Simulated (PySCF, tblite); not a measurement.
# CH3−: changes of charge

Aim: compute the changes of charge of CH3− (`[CH3-]`).

Computed with tblite 0.8.0 and PySCF 2.14.0 and routines of our own; the level stands in each step. Atoms count from 0.

## 1. The system as given

4 atoms, charge -1, multiplicity 1; geometry from: start built from the parent or by distance geometry.

## 2. Optimising the geometry with GFN2-xTB

Job settings and geometry (Å):

```
{"job": {"kind": "relax", "xc": "GFN2-xTB", "basis": "xTB"}, "charge": -1, "multiplicity": 1}
C      0.027200     0.007900     0.267000
H      1.023800    -0.155000    -0.116000
H     -0.617000    -0.825100    -0.083400
H     -0.413600     0.981800    -0.113400
```

The run is started by

```sh
> OMP_NUM_THREADS=1 python redox_run.py task.json out
```

This one command runs all jobs of the session in turn.

Output:

```text
step      E/eV     max force
  0    -101.02231    2.180
  1    -101.10069    1.383
  2    -101.16277    0.484
  3    -101.17135    0.432
  4    -101.17814    0.217
  5    -101.18012    0.077
  6    -101.18028    0.037
  7    -101.18031    0.011
  8    -101.18032    0.006
```

Step by step:

```
step  energy from step 0 (eV)  largest force (eV/Å)
   0                   0.0000                2.1802
   1                  -0.0784                1.3834
   2                  -0.1405                0.4838
   3                  -0.1490                0.4321
   4                  -0.1558                0.2173
   5                  -0.1578                0.0771
   6                  -0.1580                0.0373
   7                  -0.1580                0.0106
   8                  -0.1580                0.0057
```

Close pairs (by a distance rule), those that changed most:

```
 bond  before (Å)  after (Å)  change (Å)
C0–H1       1.080      1.146      +0.066
C0–H2       1.110      1.146      +0.036
C0–H3       1.135      1.146      +0.011
```

The end geometry stands in the next job.

## 3. Harmonic vibrations with GFN2-xTB

Job settings and geometry (Å):

```
{"job": {"kind": "ir", "xc": "GFN2-xTB", "basis": "xTB"}, "charge": -1, "multiplicity": 1}
C      0.011892     0.008874     0.369951
H      1.020904    -0.134785    -0.154118
H     -0.622212    -0.813711    -0.114189
H     -0.390116     0.949167    -0.147352
```

Output:

```text
mode    cm-1     km/mol
  1    1317.2     37.16
  2    1605.1     87.76
  3    1605.7     87.93
  4    2337.7   1009.11
  5    2337.9   1008.14
  6    2465.8     84.13
ZPE 69.799  H(298)-E 79.759  G(298)-E 22.021 kJ/mol  S 193.66 J/(mol K)
```

The strongest bands and the atoms that carry them (share of the mass-weighted mode):

```
cm⁻¹  km/mol                               atoms
1317    37.2  H3 27 %, H1 27 %, H2 27 %, C0 18 %
1605    87.8           H3 43 %, H1 39 %, H2 10 %
1606    87.9           H2 52 %, H1 23 %, H3 19 %
2338  1009.1                    H1 56 %, H3 32 %
2338  1008.1                    H2 57 %, H3 30 %
2466    84.1           H2 33 %, H3 33 %, H1 33 %
```

## 4. Optimising the geometry at PBE0-D3(BJ)/ma-def2-SVP

Job settings and geometry (Å):

```
{"job": {"xc": "PBE0", "basis": "ma-def2-SVP", "d3": "d3bj", "grid": 1, "kind": "geom"}, "charge": -1, "multiplicity": 1}
C      0.011892     0.008874     0.369951
H      1.020904    -0.134785    -0.154118
H     -0.622212    -0.813711    -0.114189
H     -0.390116     0.949167    -0.147352
```

Output:

```text
step   0  E = -39.74743337  max force = 0.028037
step   1  E = -39.74916749  max force = 0.012588
step   2  E = -39.74984340  max force = 0.004547
step   3  E = -39.74999671  max force = 0.002088
step   4  E = -39.75001481  max force = 0.000865
step   5  E = -39.75001674  max force = 0.000125
optimisation converged
```

It took 1.4 s on 1 thread of Arm Neoverse V1, shared host.

Step by step:

```
step  energy from step 0 (eV)  largest force component (eV/Å)
   0                   0.0000                          1.4417
   1                  -0.0472                          0.6473
   2                  -0.0656                          0.2338
   3                  -0.0698                          0.1074
   4                  -0.0702                          0.0445
   5                  -0.0703                          0.0064
```

Close pairs (by a distance rule), those that changed most:

```
 bond  before (Å)  after (Å)  change (Å)
C0–H3       1.146      1.112      -0.034
C0–H1       1.146      1.112      -0.034
C0–H2       1.146      1.112      -0.034
```

The final coordinates are the input of the step that follows.

```
                         at the end point                value
  point group (found at 0.08 Å tolerance)                  C3v
rotational constants (GHz, main isotopes)  252.2, 251.9, 153.6
```

## 5. Harmonic vibrations (CH₃−): PBE0-D3(BJ)/ma-def2-SVP

Job settings and geometry (Å):

```
{"job": {"xc": "PBE0", "basis": "ma-def2-SVP", "d3": "d3bj", "grid": 2, "kind": "hessian"}, "charge": -1, "multiplicity": 1}
C      0.132473    -0.101303     0.226832
H      0.872309    -0.010293    -0.598983
H     -0.683927    -0.781647    -0.101811
H     -0.300412     0.903247     0.428426
```

Output:

```text
coarse grid: 2952 points
cycle   1  E = -39.6300159386  dE = -1.044e-01  |g| = 5.493e-01  |ddm| = 1.601e+00
cycle   2  E = -39.3359456765  dE =  2.941e-01  |g| = 1.016e+00  |ddm| = 2.922e+00
cycle   3  E = -39.7426731596  dE = -4.067e-01  |g| = 4.022e-02  |ddm| = 2.512e+00
cycle   4  E = -39.7435272893  dE = -8.541e-04  |g| = 8.000e-03  |ddm| = 1.727e-01
cycle   5  E = -39.7435428731  dE = -1.558e-05  |g| = 2.680e-03  |ddm| = 1.109e-02
cycle   6  E = -39.7435450008  dE = -2.128e-06  |g| = 7.346e-04  |ddm| = 3.839e-03
final grid: 27328 points
cycle   7  E = -39.7500081730  dE = -2.566e-06  |g| = 3.184e-03  |ddm| = 9.447e-03
cycle   8  E = -39.7500023860  dE =  5.787e-06  |g| = 5.374e-03  |ddm| = 8.905e-03
cycle   9  E = -39.7500113056  dE = -8.920e-06  |g| = 5.188e-05  |ddm| = 5.908e-03
cycle  10  E = -39.7500113081  dE = -2.477e-09  |g| = 1.952e-05  |ddm| = 2.224e-04
cycle  11  E = -39.7500113084  dE = -2.870e-10  |g| = 3.877e-06  |ddm| = 9.113e-05
cycle  12  E = -39.7500113084  dE = -1.455e-11  |g| = 8.003e-07  |ddm| = 1.861e-05
converged SCF energy = -39.7500113084

mode    cm-1
  1     792.4
  2    1402.7
  3    1403.3
  4    2930.6
  5    3040.5
  6    3042.0
ZPE 75.434  H(298)-E 85.600  G(298)-E 27.813 kJ/mol  S 193.82 J/(mol K)
```

Wall time 2.5 s (1 thread of Arm Neoverse V1, shared host); peak memory 0.38 GiB.

Zero-point energy 75.43 kJ/mol (xTB gave 69.80).

## 6. Single point (CH₃−): wB97X-D3(BJ)/ma-def2-TZVP

Geometry: PBE0-D3(BJ)/ma-def2-SVP.

Job settings and geometry (Å):

```
{"job": {"kind": "sp", "xc": "wB97X", "basis": "ma-def2-TZVP", "d3": "d3bj", "grid": 2}, "charge": -1, "multiplicity": 1}
C      0.132473    -0.101303     0.226832
H      0.872309    -0.010293    -0.598983
H     -0.683927    -0.781647    -0.101811
H     -0.300412     0.903247     0.428426
```

Output:

```text
coarse grid: 2952 points
cycle   1  E = -39.7944406716  dE = -1.743e-01  |g| = 4.683e-01  |ddm| = 1.137e+00
cycle   2  E = -39.8057913310  dE = -1.135e-02  |g| = 5.088e-01  |ddm| = 9.159e-01
cycle   3  E = -39.8779751186  dE = -7.218e-02  |g| = 2.677e-02  |ddm| = 4.285e-01
cycle   4  E = -39.8784150054  dE = -4.399e-04  |g| = 1.374e-02  |ddm| = 4.974e-02
cycle   5  E = -39.8785554010  dE = -1.404e-04  |g| = 3.271e-03  |ddm| = 4.025e-02
cycle   6  E = -39.8785743041  dE = -1.890e-05  |g| = 9.069e-04  |ddm| = 2.251e-02
cycle   7  E = -39.8785768418  dE = -2.538e-06  |g| = 2.816e-04  |ddm| = 1.104e-02
final grid: 27328 points
cycle   8  E = -39.8753804572  dE = -7.557e-06  |g| = 1.367e-03  |ddm| = 9.857e-03
cycle   9  E = -39.8753808548  dE = -3.976e-07  |g| = 1.324e-03  |ddm| = 2.845e-03
cycle  10  E = -39.8753813312  dE = -4.764e-07  |g| = 1.814e-04  |ddm| = 1.194e-03
cycle  11  E = -39.8753814189  dE = -8.769e-08  |g| = 9.112e-05  |ddm| = 1.413e-03
cycle  12  E = -39.8753814508  dE = -3.188e-08  |g| = 2.732e-05  |ddm| = 1.200e-03
cycle  13  E = -39.8753814538  dE = -3.038e-09  |g| = 9.149e-06  |ddm| = 3.764e-04
converged SCF energy = -39.8753814538
```

Wall time 0.43 s (1 thread of Arm Neoverse V1, shared host); peak memory 0.37 GiB.

## 7. Single point (CH₃ radical): wB97X-D3(BJ)/ma-def2-TZVP

Geometry: PBE0-D3(BJ)/ma-def2-SVP, that of another charge or spin state.

Job settings and geometry (Å):

```
{"job": {"kind": "sp", "xc": "wB97X", "basis": "ma-def2-TZVP", "d3": "d3bj", "grid": 2}, "charge": 0, "multiplicity": 2}
C      0.132473    -0.101303     0.226832
H      0.872309    -0.010293    -0.598983
H     -0.683927    -0.781647    -0.101811
H     -0.300412     0.903247     0.428426
```

Output:

```text
final grid: 27328 points
cycle   1  E = -39.8408186461  dE = -4.223e-02  |g| = 2.053e-01  |ddm| = 3.463e-01
cycle   2  E = -39.8538308164  dE = -1.301e-02  |g| = 1.207e-01  |ddm| = 1.812e-01
cycle   3  E = -39.8612925890  dE = -7.462e-03  |g| = 8.623e-03  |ddm| = 7.300e-02
cycle   4  E = -39.8614458315  dE = -1.532e-04  |g| = 1.958e-03  |ddm| = 1.826e-02
cycle   5  E = -39.8614544896  dE = -8.658e-06  |g| = 4.922e-04  |ddm| = 4.694e-03
cycle   6  E = -39.8614549240  dE = -4.343e-07  |g| = 1.380e-04  |ddm| = 1.094e-03
cycle   7  E = -39.8614549605  dE = -3.653e-08  |g| = 3.824e-05  |ddm| = 2.898e-04
cycle   8  E = -39.8614549634  dE = -2.918e-09  |g| = 4.155e-06  |ddm| = 1.135e-04
converged SCF energy = -39.8614549634
```

It took 0.67 s on 1 thread of Arm Neoverse V1, shared host; peak memory 0.37 GiB.

## 8. Relaxing the molecule at PBE0-D3(BJ)/ma-def2-SVP

This step treats CH₃ radical, labelled `[CH3]` (the label fixes atoms and charge, not where charge and spin sit).

Job settings and geometry (Å):

```
{"job": {"xc": "PBE0", "basis": "ma-def2-SVP", "d3": "d3bj", "grid": 1, "kind": "geom"}, "charge": 0, "multiplicity": 2}
C      0.010644     0.004837    -0.022974
H      0.934421    -0.036886    -0.556346
H     -0.640397    -0.841008    -0.014245
H     -0.263757     0.892607     0.502322
```

Output:

```text
step   0  E = -39.75497741  max force = 0.014790
step   1  E = -39.75606881  max force = 0.000673
step   2  E = -39.75607112  max force = 0.000041
optimisation converged
```

It took 0.8 s on 1 thread of Arm Neoverse V1, shared host; peak memory 0.37 GiB.

Step by step:

```
step  energy from step 0 (eV)  largest force component (eV/Å)
   0                   0.0000                          0.7605
   1                  -0.0297                          0.0346
   2                  -0.0298                          0.0021
```

Distances of close pairs at the start and the end, largest changes first:

```
 bond  before (Å)  after (Å)  change (Å)
C0–H3       1.067      1.090      +0.023
C0–H2       1.067      1.090      +0.023
C0–H1       1.068      1.090      +0.023
```

The final coordinates are the input of the step that follows.

```
                         at the end point                value
  point group (found at 0.08 Å tolerance)                  D3h
rotational constants (GHz, main isotopes)  281.2, 281.1, 140.6
                        dipole moment (D)                 0.00
                                     ⟨S²⟩                0.754
```

## 9. Harmonic vibrations (CH3 radical, [CH3]): PBE0-D3(BJ)/ma-def2-SVP

Job settings and geometry (Å):

```
{"job": {"xc": "PBE0", "basis": "ma-def2-SVP", "d3": "d3bj", "grid": 2, "kind": "hessian"}, "charge": 0, "multiplicity": 2}
C      0.010330     0.004727    -0.022671
H      0.953950    -0.037059    -0.567511
H     -0.653324    -0.860474    -0.014339
H     -0.269914     0.911820     0.513738
```

Output:

```text
coarse grid: 2952 points
cycle   1  E = -39.7440265997  dE = -1.978e-01  |g| = 9.072e-02  |ddm| = 1.145e+00
cycle   2  E = -39.7466435149  dE = -2.617e-03  |g| = 6.961e-02  |ddm| = 1.476e-01
cycle   3  E = -39.7494467351  dE = -2.803e-03  |g| = 1.222e-02  |ddm| = 6.762e-02
cycle   4  E = -39.7495704178  dE = -1.237e-04  |g| = 1.958e-03  |ddm| = 1.608e-02
cycle   5  E = -39.7495772970  dE = -6.879e-06  |g| = 2.665e-04  |ddm| = 5.257e-03
final grid: 27328 points
cycle   6  E = -39.7560685408  dE = -5.141e-06  |g| = 2.022e-03  |ddm| = 5.308e-03
cycle   7  E = -39.7560687659  dE = -2.251e-07  |g| = 1.954e-03  |ddm| = 3.343e-03
cycle   8  E = -39.7560709172  dE = -2.151e-06  |g| = 4.092e-05  |ddm| = 1.632e-03
cycle   9  E = -39.7560709202  dE = -2.968e-09  |g| = 1.125e-05  |ddm| = 9.355e-05
cycle  10  E = -39.7560709204  dE = -2.311e-10  |g| = 2.299e-06  |ddm| = 3.018e-05
cycle  11  E = -39.7560709204  dE = -5.322e-12  |g| = 4.570e-07  |ddm| = 4.136e-06
converged SCF energy = -39.7560709204

mode    cm-1
  1     508.2
  2    1375.7
  3    1375.9
  4    3122.7
  5    3331.3
  6    3331.5
ZPE 78.028  H(298)-E 88.560  G(298)-E 30.399 kJ/mol  S 195.07 J/(mol K)
```

Run time: 4.6 s. Hardware: 1 thread of Arm Neoverse V1, shared host; peak memory 0.44 GiB.

Zero-point energy 78.03 kJ/mol (xTB gave 76.79).

## 10. Single point (CH3−): wB97X-D3(BJ)/ma-def2-TZVP

Geometry: PBE0-D3(BJ)/ma-def2-SVP, that of another charge or spin state.

Job settings and geometry (Å):

```
{"job": {"kind": "sp", "xc": "wB97X", "basis": "ma-def2-TZVP", "d3": "d3bj", "grid": 2}, "charge": -1, "multiplicity": 1}
C      0.010330     0.004727    -0.022671
H      0.953950    -0.037059    -0.567511
H     -0.653324    -0.860474    -0.014339
H     -0.269914     0.911820     0.513738
```

Output:

```text
coarse grid: 2952 points
cycle   1  E = -39.7802762418  dE = -1.340e-01  |g| = 4.942e-01  |ddm| = 1.186e+00
cycle   2  E = -39.7857867048  dE = -5.510e-03  |g| = 5.593e-01  |ddm| = 8.861e-01
cycle   3  E = -39.8729647820  dE = -8.718e-02  |g| = 3.178e-02  |ddm| = 3.844e-01
cycle   4  E = -39.8736210810  dE = -6.563e-04  |g| = 1.829e-02  |ddm| = 5.283e-02
cycle   5  E = -39.8738451369  dE = -2.241e-04  |g| = 3.643e-03  |ddm| = 3.740e-02
cycle   6  E = -39.8738663241  dE = -2.119e-05  |g| = 6.394e-04  |ddm| = 1.914e-02
cycle   7  E = -39.8738668445  dE = -5.204e-07  |g| = 1.036e-04  |ddm| = 3.360e-03
final grid: 27328 points
cycle   8  E = -39.8708100743  dE = -7.913e-06  |g| = 1.558e-03  |ddm| = 1.011e-02
cycle   9  E = -39.8708102539  dE = -1.796e-07  |g| = 1.590e-03  |ddm| = 2.712e-03
cycle  10  E = -39.8708108854  dE = -6.314e-07  |g| = 1.182e-04  |ddm| = 9.540e-04
cycle  11  E = -39.8708109024  dE = -1.703e-08  |g| = 5.017e-05  |ddm| = 5.230e-04
cycle  12  E = -39.8708109053  dE = -2.918e-09  |g| = 8.794e-06  |ddm| = 2.047e-04
converged SCF energy = -39.8708109053
```

Run time: 0.36 s. Hardware: 1 thread of Arm Neoverse V1, shared host; peak memory 0.44 GiB.

## 11. Single point (CH₃ radical, [CH3]): wB97X-D3(BJ)/ma-def2-TZVP

Geometry: PBE0-D3(BJ)/ma-def2-SVP.

Job settings and geometry (Å):

```
{"job": {"kind": "sp", "xc": "wB97X", "basis": "ma-def2-TZVP", "d3": "d3bj", "grid": 2}, "charge": 0, "multiplicity": 2}
C      0.010330     0.004727    -0.022671
H      0.953950    -0.037059    -0.567511
H     -0.653324    -0.860474    -0.014339
H     -0.269914     0.911820     0.513738
```

Output:

```text
final grid: 27328 points
cycle   1  E = -39.8565294156  dE = -4.028e-02  |g| = 1.928e-01  |ddm| = 3.222e-01
cycle   2  E = -39.8685607925  dE = -1.203e-02  |g| = 1.093e-01  |ddm| = 1.671e-01
cycle   3  E = -39.8747147537  dE = -6.154e-03  |g| = 9.714e-03  |ddm| = 6.433e-02
cycle   4  E = -39.8749252506  dE = -2.105e-04  |g| = 1.966e-03  |ddm| = 2.262e-02
cycle   5  E = -39.8749342604  dE = -9.010e-06  |g| = 4.060e-04  |ddm| = 5.070e-03
cycle   6  E = -39.8749345578  dE = -2.974e-07  |g| = 8.445e-05  |ddm| = 1.083e-03
cycle   7  E = -39.8749345727  dE = -1.494e-08  |g| = 1.376e-05  |ddm| = 2.173e-04
cycle   8  E = -39.8749345730  dE = -3.225e-10  |g| = 1.419e-06  |ddm| = 4.519e-05
converged SCF energy = -39.8749345730
```

It took 0.67 s on 1 thread of Arm Neoverse V1, shared host; peak memory 0.44 GiB.

## 12. Changes of charge: wB97X-D3(BJ)/ma-def2-TZVP

This step combines the energies above: geometries from PBE0-D3(BJ)/ma-def2-SVP, zero-point and thermal terms from PBE0-D3(BJ)/ma-def2-SVP.

Job settings and geometry (Å):

```
{"job": {"kind": "rx", "dirs": [1], "geom": {"xc": "PBE0", "basis": "ma-def2-SVP", "d3": "d3bj", "grid": 1}, "hess": 1, "level": {"xc": "wB97X", "basis": "ma-def2-TZVP", "d3": "d3bj"}}, "charge": -1, "multiplicity": 1}
C      0.132473    -0.101303     0.226832
H      0.872309    -0.010293    -0.598983
H     -0.683927    -0.781647    -0.101811
H     -0.300412     0.903247     0.428426
```

Output (the driver's rows laid out field by field):

```text
ionisation and electron attachment, wB97X-D3(BJ)/ma-def2-TZVP // PBE0-D3(BJ)/ma-def2-SVP

row 1
  change                  oxidation
  charge                  0
  multiplicity            2
  vertical_ev             0.379
  vertical_s2             0.752
  formula                 CH3
  smiles                  [CH3]
  kept                    yes
  pieces                  1
  point_group             D3h
  adiabatic_electronic_ev 0.0122
  adiabatic_ev            0.0391
  free_energy_ev          0.039
  s2                      0.753
  bonds_moved             0 1 1.112 1.09; 0 2 1.112 1.09; 0 3 1.112 1.09
  spin_on                 0 C 1.081
  charge_moved            0 C 0.714; 1 H 0.095; 2 H 0.095; 3 H 0.095
  vertical_back_ev        -0.1122
  relaxation_parent_ev    0.1244
  relaxation_ion_ev       0.3668
  reorganisation_ev       0.4912
```

Wall time 12 s (1 thread of Arm Neoverse V1, shared host); peak memory 0.44 GiB.

Energy taken up on oxidation, or given off on reduction (eV; adiabatic with zero-point energy):

```
                    change  product  vertical  adiabatic  free energy  reorganisation  ⟨S²⟩
oxidation (multiplicity 2)    [CH3]      0.38       0.04         0.04            0.49  0.75
```

On oxidation to multiplicity 2 charge changes most on C0 (+0.71 e), H1 (+0.10 e), H2 (+0.10 e); the spin sits on C0 (1.08); the bond C0–H1 goes from 1.112 to 1.090 Å.

## 13. Single point (CH3−): wavefunction

Geometry: PBE0-D3(BJ)/ma-def2-SVP.

Job settings and geometry (Å):

```
{"job": {"kind": "sp", "xc": "CCSD(T)", "basis": "aug-cc-pVTZ", "grid": 2}, "charge": -1, "multiplicity": 1}
C      0.132473    -0.101303     0.226832
H      0.872309    -0.010293    -0.598983
H     -0.683927    -0.781647    -0.101811
H     -0.300412     0.903247     0.428426
```

With the program's defaults for keys left out, this is: wavefunction single point, frozen core, gas phase.

Output:

```text
final grid: 27328 points
cycle   1  E = -39.4782563072  dE = -2.079e-01  |g| = 3.298e-01  |ddm| = 3.025e+00
cycle   2  E = -39.5089372948  dE = -3.068e-02  |g| = 2.225e-01  |ddm| = 8.858e-01
cycle   3  E = -39.5219848412  dE = -1.305e-02  |g| = 2.539e-02  |ddm| = 3.760e-01
cycle   4  E = -39.5226733729  dE = -6.885e-04  |g| = 1.062e-02  |ddm| = 1.058e-01
cycle   5  E = -39.5228433904  dE = -1.700e-04  |g| = 3.613e-03  |ddm| = 6.268e-02
cycle   6  E = -39.5228717656  dE = -2.838e-05  |g| = 8.370e-04  |ddm| = 4.052e-02
cycle   7  E = -39.5228740142  dE = -2.249e-06  |g| = 2.756e-04  |ddm| = 2.160e-02
cycle   8  E = -39.5228744598  dE = -4.456e-07  |g| = 1.446e-04  |ddm| = 1.451e-02
cycle   9  E = -39.5228745721  dE = -1.123e-07  |g| = 4.073e-05  |ddm| = 9.162e-03
cycle  10  E = -39.5228745774  dE = -5.302e-09  |g| = 9.392e-06  |ddm| = 1.205e-03
converged SCF energy = -39.5228745774
E(HF, exact integrals) = -39.5228668078
E(MP2) = -39.7399532230
E(CCSD) = -39.7532944436
E(CCSD(T)) = -39.7632247277
T1 diagnostic = 0.0128
```

Wall time 31 s (1 thread of Arm Neoverse V1, shared host); peak memory 1.1 GiB.

## 14. Single point (CH3 radical): wavefunction

Geometry: PBE0-D3(BJ)/ma-def2-SVP, that of another charge or spin state.

Job settings and geometry (Å):

```
{"job": {"kind": "sp", "xc": "CCSD(T)", "basis": "aug-cc-pVTZ", "grid": 2}, "charge": 0, "multiplicity": 2}
C      0.132473    -0.101303     0.226832
H      0.872309    -0.010293    -0.598983
H     -0.683927    -0.781647    -0.101811
H     -0.300412     0.903247     0.428426
```

With the program's defaults for keys left out, this is: wavefunction single point, frozen core, gas phase.

Output:

```text
final grid: 27328 points
cycle   1  E = -39.5525870138  dE = -5.538e-02  |g| = 1.342e-01  |ddm| = 6.815e-01
cycle   2  E = -39.5617935212  dE = -9.207e-03  |g| = 4.518e-02  |ddm| = 3.391e-01
cycle   3  E = -39.5633707140  dE = -1.577e-03  |g| = 1.623e-02  |ddm| = 8.660e-02
cycle   4  E = -39.5639269892  dE = -5.563e-04  |g| = 5.094e-03  |ddm| = 7.017e-02
cycle   5  E = -39.5639803463  dE = -5.336e-05  |g| = 1.914e-03  |ddm| = 2.650e-02
cycle   6  E = -39.5639890275  dE = -8.681e-06  |g| = 7.049e-04  |ddm| = 1.129e-02
cycle   7  E = -39.5639902189  dE = -1.191e-06  |g| = 1.414e-04  |ddm| = 4.918e-03
cycle   8  E = -39.5639902538  dE = -3.485e-08  |g| = 3.946e-05  |ddm| = 8.124e-04
cycle   9  E = -39.5639902563  dE = -2.560e-09  |g| = 1.026e-05  |ddm| = 1.573e-04
converged SCF energy = -39.5639902563
E(HF, exact integrals) = -39.5639883183
E(MP2) = -39.7247132106
E(CCSD) = -39.7452794423
E(CCSD(T)) = -39.7504942531
T1 diagnostic = 0.0144
```

Run time: 1.9 min. Hardware: 1 thread of Arm Neoverse V1, shared host; peak memory 8 GiB.

## 15. Single point (CH₃−): wavefunction

Geometry: PBE0-D3(BJ)/ma-def2-SVP, that of another charge or spin state.

Job settings and geometry (Å):

```
{"job": {"kind": "sp", "xc": "CCSD(T)", "basis": "aug-cc-pVTZ", "grid": 2}, "charge": -1, "multiplicity": 1}
C      0.010330     0.004727    -0.022671
H      0.953950    -0.037059    -0.567511
H     -0.653324    -0.860474    -0.014339
H     -0.269914     0.911820     0.513738
```

With the program's defaults for keys left out, this is: wavefunction single point, frozen core, gas phase.

Output:

```text
final grid: 27328 points
cycle   1  E = -39.4695739556  dE = -1.667e-01  |g| = 3.398e-01  |ddm| = 3.218e+00
cycle   2  E = -39.5018938192  dE = -3.232e-02  |g| = 2.447e-01  |ddm| = 9.570e-01
cycle   3  E = -39.5173237691  dE = -1.543e-02  |g| = 3.131e-02  |ddm| = 3.783e-01
cycle   4  E = -39.5183961495  dE = -1.072e-03  |g| = 1.485e-02  |ddm| = 1.215e-01
cycle   5  E = -39.5186876482  dE = -2.915e-04  |g| = 4.261e-03  |ddm| = 8.961e-02
cycle   6  E = -39.5187164656  dE = -2.882e-05  |g| = 5.269e-04  |ddm| = 3.663e-02
cycle   7  E = -39.5187166194  dE = -1.538e-07  |g| = 4.963e-05  |ddm| = 2.136e-03
cycle   8  E = -39.5187166211  dE = -1.624e-09  |g| = 7.579e-06  |ddm| = 2.359e-04
converged SCF energy = -39.5187166211
E(HF, exact integrals) = -39.5186798285
E(MP2) = -39.7363997794
E(CCSD) = -39.7488770111
E(CCSD(T)) = -39.7588296502
T1 diagnostic = 0.0099
```

It took 26 s on 1 thread of Arm Neoverse V1, shared host; peak memory 1.1 GiB.

(Part 1 of 2 ends here.)
